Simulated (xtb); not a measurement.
# GFN2-xTB run of C2 (SMILES [C]#[C])

Aim: the solvation energy at fixed shape (ALPB, dioxane) of C2 at GFN2-xTB, from 2 runs. 

The calculation is run with xtb 6.7.1 later snapshot.

### 1 The molecule

C2 has 2 atoms, charge 0, and is taken as a singlet. SMILES: `[C]#[C]`. The shape is that of a GFN2-xTB optimisation.

Bond lengths: C1–C2 1.161 Å.

### 2 The energy at GFN2-xTB

The input, .CHRG:

```
0
```

The input, .UHF:

```
0
```

The input, geom.xyz:

```xyz
2
C2
C      0.00000000     0.00000000     0.00000000
C      0.00000000     0.00000000     1.16076000
```

Run with:

```console
$ xtb geom.xyz --gfn 2 > out.txt
```

Log:

```text
* xtb version 6.7.1
[...]
          :  # basis functions                   8          :
[...]
          :  # electrons                         8          :
[...]
          :  Hamiltonian                  GFN2-xTB          :
[...]
          :  net charge                          0          :
          :  unpaired electrons                  0          :
[...]
   *** convergence criteria satisfied after 8 iterations ***
[...]
         ::                     SUMMARY                     ::
         :::::::::::::::::::::::::::::::::::::::::::::::::::::
         :: total energy              -4.045689273802 Eh    ::
         :: gradient norm              0.000223226295 Eh/a0 ::
         :: HOMO-LUMO gap              3.071809327800 eV    ::
         ::.................................................::
         :: SCC energy                -4.187413536026 Eh    ::
         :: -> isotropic ES           -0.002647206683 Eh    ::
         :: -> anisotropic ES          0.004181766078 Eh    ::
         :: -> anisotropic XC         -0.000556520323 Eh    ::
         :: -> dispersion             -0.000365153357 Eh    ::
         :: repulsion energy           0.141724262224 Eh    ::
         :: add. restraining           0.000000000000 Eh    ::
         :: total charge              -0.000000000000 e     ::
         :::::::::::::::::::::::::::::::::::::::::::::::::::::
[...]
         4        2.0000           -0.4855579             -13.2127 (HOMO)
         5                         -0.3726710             -10.1409 (LUMO)
[...]
     #   Z          covCN         q      C6AA      α(0)
     1   6          0.981     0.000    35.905    10.065
     2   6          0.981    -0.000    35.905    10.065
[...]
     #   Z sym  total        # sym  WBO       # sym  WBO       # sym  WBO
 ---------------------------------------------------------------------------
     1   6      3.712 --     2      3.712
     2   6      3.712 --     1      3.712
 ---------------------------------------------------------------------------
[...]
molecular dipole:
                 x           y           z       tot (Debye)
 q only:        0.000       0.000      -0.000
   full:       -0.000       0.000       0.000       0.000
molecular quadrupole (traceless):
[...]
          | TOTAL ENERGY               -4.045689273802 Eh   |
          | GRADIENT NORM               0.000223226295 Eh/α |
          | HOMO-LUMO GAP               3.071809327800 eV   |
           -------------------------------------------------
[...]
```

Standard error:

```text
normal termination of xtb
```

Run time: 0.022 s. Hardware: 1 thread of Arm Neoverse V1, shared host.

### 3 A single-point energy at GFN2-xTB (ALPB dioxane)

The input, start.xyz:

```xyz
2

C      0.000000     0.000000     0.000000
C      0.000000     0.000000     1.160760
```

Run with:

```console
$ xtb start.xyz --gfn2 --alpb dioxane -P 1 | tee start.out
```

Log:

```text
* xtb version 6.7.1
[...]
      * Solvation model:               ALPB
        Solvent                        dioxane
[...]
        Solvent mass                       8.8110E+01 g/mol
[...]
          :  # basis functions                   8          :
[...]
          :  # electrons                         8          :
[...]
          :  Hamiltonian                  GFN2-xTB          :
[...]
          :  net charge                          0          :
          :  unpaired electrons                  0          :
[...]
   *** convergence criteria satisfied after 8 iterations ***
[...]
         ::                     SUMMARY                     ::
         :::::::::::::::::::::::::::::::::::::::::::::::::::::
         :: total energy              -4.050683698027 Eh    ::
         :: w/o Gsasa/hb/shift        -4.045689273802 Eh    ::
         :: gradient norm              0.000646747696 Eh/a0 ::
         :: HOMO-LUMO gap              3.071809326422 eV    ::
         ::.................................................::
         :: SCC energy                -4.192407960251 Eh    ::
         :: -> isotropic ES           -0.002647206690 Eh    ::
         :: -> anisotropic ES          0.004181766075 Eh    ::
         :: -> anisotropic XC         -0.000556520323 Eh    ::
         :: -> dispersion             -0.000365153357 Eh    ::
         :: -> Gsolv                  -0.004994424225 Eh    ::
         ::    -> Gelec               -0.000000000000 Eh    ::
         ::    -> Gsasa               -0.007765532202 Eh    ::
         ::    -> Ghb                  0.000000000000 Eh    ::
         ::    -> Gshift               0.002771107977 Eh    ::
[...]
         4        2.0000           -0.4855579             -13.2127 (HOMO)
         5                         -0.3726710             -10.1409 (LUMO)
[...]
     #   Z          covCN         q      C6AA      α(0)
     1   6          0.981     0.000    35.905    10.065
     2   6          0.981    -0.000    35.905    10.065
[...]
     #   Z sym  total        # sym  WBO       # sym  WBO       # sym  WBO
 ---------------------------------------------------------------------------
     1   6      3.712 --     2      3.712
     2   6      3.712 --     1      3.712
 ---------------------------------------------------------------------------
[...]
molecular dipole:
                 x           y           z       tot (Debye)
 q only:        0.000       0.000      -0.000
   full:       -0.000      -0.000       0.000       0.000
molecular quadrupole (traceless):
[...]
          | TOTAL ENERGY               -4.050683698027 Eh   |
          | GRADIENT NORM               0.000646747696 Eh/α |
          | HOMO-LUMO GAP               3.071809326422 eV   |
           -------------------------------------------------
[...]
```

Standard error:

```text
normal termination of xtb
```

Wall time 0.018 s (1 thread of Arm Neoverse V1, shared host).

### 4 Summary of results

Level: GFN2-xTB.

| quantity | value |
| --- | --- |
| gas phase: total energy | -4.04569 Eh |
| gas phase: dipole moment | 0.00 D |
| gas phase: HOMO energy | -13.21 eV |
| gas phase: LUMO energy | -10.14 eV |
| gas phase: HOMO–LUMO gap | 3.07 eV |
| gas phase: dispersion energy | -0.96 kJ/mol |
| gas phase: mean polarisability (D4 model) | 20.1 bohr³ |
| ALPB, dioxane: total energy | -4.05068 Eh |
| ALPB, dioxane: dipole moment | 0.00 D |
| ALPB, dioxane: HOMO energy | -13.21 eV |
| ALPB, dioxane: LUMO energy | -10.14 eV |
| ALPB, dioxane: HOMO–LUMO gap | 3.07 eV |
| ALPB, dioxane: dispersion energy | -0.96 kJ/mol |
| ALPB, dioxane: solvent term in the energy | -13.1 kJ/mol |
| ALPB, dioxane: mean polarisability (D4 model) | 20.1 bohr³ |
| energy change from gas to solvent at fixed shape | -0.136 eV |

The solvent model (ALPB, dioxane) lowers the energy by 0.14 eV (−13.1 kJ/mol) at the same shape.
